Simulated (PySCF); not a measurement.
Gas-phase reaction: 4 Al(CH₃)₃ = 4 AlH(CH₃)₂ + C₄H₆ (cyclic) + H₂

Method: PySCF energies plus ideal-gas RRHO corrections (1 bar). † marks an energy on the PBE0/def2-TZVP geometry and frequencies; other levels use their own. MP2 freezes the core. 6-31G* has spherical d functions here. All species are closed-shell singlets. B3LYP is the form with VWN-RPA correlation. Methyl groups turn as free rotors in Al(CH₃)₃, AlH(CH₃)₂. AlH(CH₃)₂: computed as isolated molecules; such fragments, hydroxides, amides, oligomers or adducts are transient or little studied in the gas. MP2 isn't extrapolated to the basis-set limit; its ΔH°(298 K) is 385.4 kJ in def2-SVP and 420.1 kJ in def2-TZVPP. The harmonic model lacks anharmonicity and excited electronic states, which grow with temperature; levels with a mode under 35 cm⁻¹ are left out.

ΔH° and ΔS° at 298 K: B3LYP/6-31G* 376 kJ, 246 J/K; B3LYP/def2-TZVP† 394 kJ, 244 J/K; HF/6-31G* 363 kJ, 247 J/K; MP2/def2-SVP† 385 kJ, 244 J/K.

Task: With the heat capacities included, give log10 K (1 bar) at 1200, 1400, 1600, 1800, 2000 K from B3LYP/6-31G*, B3LYP/def2-TZVP†, HF/6-31G*, MP2/def2-SVP†.

Result: 
| T (K) | B3LYP/6-31G* | B3LYP/def2-TZVP† | HF/6-31G* | MP2/def2-SVP† |
|---|---|---|---|---|
| 1200 | -3.4 | -4.3 | -2.8 | -3.9 |
| 1400 | -1.0 | -1.9 | -0.5 | -1.5 |
| 1600 | 0.8 | 0.0 | 1.2 | 0.3 |
| 1800 | 2.2 | 1.4 | 2.5 | 1.7 |
| 2000 | 3.3 | 2.6 | 3.6 | 2.8 |
